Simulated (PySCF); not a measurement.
Exact simulation of a proton spin system

Molecule: ethyl vinyl ether (SMILES O(C=C)CC).

Molfile (atoms numbered from 1):
```
C4H8O
     RDKit          3D

 13 12  0  0  0  0  0  0  0  0999 V2000
    2.1956    0.0099   -0.4129 C   0  0  0  0  0  0  0  0  0  0  0  0
    1.4402    0.7053    0.4458 C   0  0  0  0  0  0  0  0  0  0  0  0
    0.1145    0.6344    0.6312 O   0  0  0  0  0  0  0  0  0  0  0  0
   -0.6121   -0.2740   -0.1637 C   0  0  0  0  0  0  0  0  0  0  0  0
   -2.0689   -0.1799    0.2147 C   0  0  0  0  0  0  0  0  0  0  0  0
    1.7943   -0.7364   -1.0998 H   0  0  0  0  0  0  0  0  0  0  0  0
    3.2702    0.1930   -0.4337 H   0  0  0  0  0  0  0  0  0  0  0  0
    1.8783    1.4473    1.1209 H   0  0  0  0  0  0  0  0  0  0  0  0
   -0.4614   -0.0334   -1.2333 H   0  0  0  0  0  0  0  0  0  0  0  0
   -0.2246   -1.2984   -0.0048 H   0  0  0  0  0  0  0  0  0  0  0  0
   -2.6664   -0.8819   -0.3849 H   0  0  0  0  0  0  0  0  0  0  0  0
   -2.2098   -0.4232    1.2780 H   0  0  0  0  0  0  0  0  0  0  0  0
   -2.4500    0.8373    0.0424 H   0  0  0  0  0  0  0  0  0  0  0  0
  1  2  2  0
  2  3  1  0
  3  4  1  0
  4  5  1  0
  1  6  1  0
  1  7  1  0
  2  8  1  0
  4  9  1  0
  4 10  1  0
  5 11  1  0
  5 12  1  0
  5 13  1  0
M  END
```

How the numbers were obtained: geometry from PBE0-D3(BJ)/def2-SVP, B3LYP/pcSseg-2 with gauge-including orbitals, J couplings at B3LYP/pcJ-1 (without the spin–dipole term), in PySCF (no relativistic terms, in vacuum, one computed conformer, rapidly exchanging positions averaged).

Chemical shifts δ = σref − σ; 1H (31.39 ppm) vs TMS, all at this level.

Shifts (ppm): H6 4.01, H7 3.99, H8 6.85, H9/H10 3.57, H11/H12/H13 1.31.
Couplings (Hz): H6–H7: -1.8; H6–H8: 15.8; H6–H9, H6–H10: -0.4; H6–H11, H6–H12, H6–H13: 0.1; H7–H8: 8.1; H7–H9, H7–H10: -0.4; H7–H11, H7–H12, H7–H13: 0.1; H8–H9, H8–H10: -0.9; H8–H11, H8–H12, H8–H13: 0.2; H9–H10: -11.1; H9–H11, H9–H12, H9–H13, H10–H11, H10–H12, H10–H13: 7.9; H11–H12, H11–H13, H12–H13: -14.0.

The 8-spin Hamiltonian (Zeeman plus full scalar coupling among like nuclei) was diagonalised exactly; lines are Lorentzian, 0.7 Hz wide, and the maxima above 3 % are listed with the tallest set to 100.

**Question.** Give the 1H peak list of this spin system at 200 MHz.

**Answer.** 
Hz from δ = 0 (height): 1382.1 (9), 1375.1 (4), 1374.1 (5), 1373.2 (6), 1367.1 (6), 1366.2 (5), 1365.2 (4), 1358.2 (10), 810.8 (12), 809.0 (17), 802.8 (17), 801.1 (12), 794.0 (51), 726.0 (8), 718.0 (26), 710.1 (27), 702.2 (9), 269.9 (51), 261.9 (100), 254.1 (47)

**Question.** And at 400 MHz?

**Answer.** 
δ in ppm (height): 6.880 (9), 6.860 (9), 6.841 (9), 6.820 (9), 4.032 (12), 4.027 (16), 4.002 (16), 3.998 (13), 3.993 (9), 3.988 (19), 3.982 (19), 3.977 (9), 3.600 (9), 3.580 (26), 3.560 (26), 3.541 (9), 1.330 (51), 1.310 (100), 1.290 (49)

**Question.** Among coupled protons with different shifts, which pair is furthest from first order, and how does the field change that?

**Answer.** H6 and H7: Δν/J is about 2.2 at 200 MHz (strongly coupled) and 4.4 at 400 MHz (intermediate, with clear roofing). J in Hz doesn't depend on the field, while Δν in Hz grows in proportion to it.

Unscaled 3J(H,H) at this level run about 10 % above measured values.

Wall times with 13 atoms in the input: B3LYP/pcJ-1 indirect spin-spin coupling, 20 s; B3LYP/pcSseg-2 NMR shielding, 29 s. They ran on one thread (processor not recorded). The times give a sense of scale, and aren't a controlled comparison.
